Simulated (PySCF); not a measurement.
Metal–ligand bonds in Zn(OCH3)1–Y. Isolated molecules, 0 K electronic values unless said otherwise. One relaxed conformer stands for each flexible species; it need not be the lowest. Multiplicities are imposed; where one is given, others were not computed. Strings in code marks are SMILES.

These are PySCF 2.14.0 with TPSSh-D3(BJ)/def2-TZVP // BP86-D3(BJ)/def2-SVP values and carry that method's errors. 

| species | coordination number | charge on the central atom (Mulliken) (e) | charge on the central atom (meta-Löwdin) (e) |
|---|---|---|---|
| ligand removed as a radical ([Zn(OCH3)]) | 1 | 0.33 | 0.66 |
| Y = Cl ([Zn(OCH3)(Cl)]) | 2 | 0.59 | 1.26 |
| Y = OH ([Zn(OCH3)(OH)]) | 2 | 0.58 | 1.28 |
| Y = CH3 | 2 | 0.44 | 1.14 |
| Y = OCH3 ([Zn(OCH3)2]) | 2 | 0.56 | 1.28 |
| free radical OH | – | – | – |
| free radical N(CH3)2 | – | – | – |
| free radical SH (`[SH]`) | – | – | – |
